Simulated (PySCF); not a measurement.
Molecule: methyl propanoate, C$_{4}$H$_{8}$O$_{2}$.

Mapped SMILES: `[CH3:1][CH2:2][C:3](=[O:4])[O:5][CH3:6]`. Hydrogens are named by the atom that carries them.

Geometry PBE0-D3(BJ)/def2-SVP throughout; GIAO in PySCF, gas phase, one conformer, non-relativistic; equivalent atoms averaged; basis pcSseg-1.

Task: How do the shifts δ (against TMS, H2O at the same level) depend on the functional? (ppm; last column core-seconds on shared hosts with different chips, so compare them loosely)

Result: 
```
functional                    kind     C3    C6    C2    C1     O4     O5  H(C6)  H(C2)  H(C1)  core-s
        HF            Hartree–Fock  182.0  48.7  26.5  10.0  427.9  143.8   3.55   2.05   1.19     5.1
       LDA                     LDA  181.4  52.9  28.8   7.5  453.2  208.0   3.68   2.29   0.95      15
       PBE                     GGA  175.6  52.4  28.8   9.8  436.8  199.7   3.63   2.24   0.99      18
      BLYP                     GGA  177.3  53.1  29.8  10.6  440.6  202.7   3.65   2.23   1.02      18
      BP86                     GGA  175.9  52.9  29.1  10.0  432.5  197.1   3.64   2.23   1.00      18
      OPBE                     GGA  167.8  51.0  28.0  10.5  418.9  190.1   3.58   2.24   1.01      18
       KT2                     GGA  168.3  51.4  27.8  10.0  408.9  186.2   3.60   2.19   1.00      15
       KT3                     GGA  165.9  51.0  28.2  11.1  406.5  185.6   3.57   2.20   1.03      15
     B97-D                     GGA  171.8  52.4  29.0  11.0  418.8  191.1   3.64   2.23   1.05      15
     B3LYP           global hybrid  180.2  52.5  29.2  10.2  444.2  190.0   3.62   2.18   1.06      10
      PBE0           global hybrid  178.9  51.7  28.3   9.6  439.9  184.2   3.60   2.17   1.04     9.2
  mPW1PW91           global hybrid  179.2  52.0  28.5   9.8  440.2  184.0   3.59   2.16   1.05     9.7
      WP04           global hybrid  180.6  54.5  30.9  12.2  426.2  185.5   3.54   2.16   1.09      15
     B97-2           global hybrid  175.7  51.7  28.3  10.3  427.4  181.3   3.59   2.17   1.06      16
 BHandHLYP           global hybrid  182.6  51.2  28.3   9.9  444.0  172.5   3.60   2.13   1.11      19
 CAM-B3LYP  range-separated hybrid  183.0  52.3  28.7   9.4  447.1  184.3   3.64   2.15   1.06      24
   wB97X-D  range-separated hybrid  180.0  52.3  28.5   9.9  435.6  178.8   3.60   2.13   1.06      18
   LC-wPBE  range-separated hybrid  183.4  52.3  28.0   9.2  438.3  174.2   3.60   2.10   1.04      25
```

Task: Which nucleus moves most, in ppm?

Result: O5 (ester alkoxy oxygen): from 143.8 ppm with HF to 208.0 ppm with LDA. The smallest spread is 0.14 ppm, at H(C6). Proton shifts span only some 12 ppm, so a few tenths of a ppm matter as much there as several ppm in carbon.

Hardware used for the timed runs behind this: one thread of Arm Neoverse V1 or Arm Neoverse V2 (where recorded). Some machines were shared with other jobs.
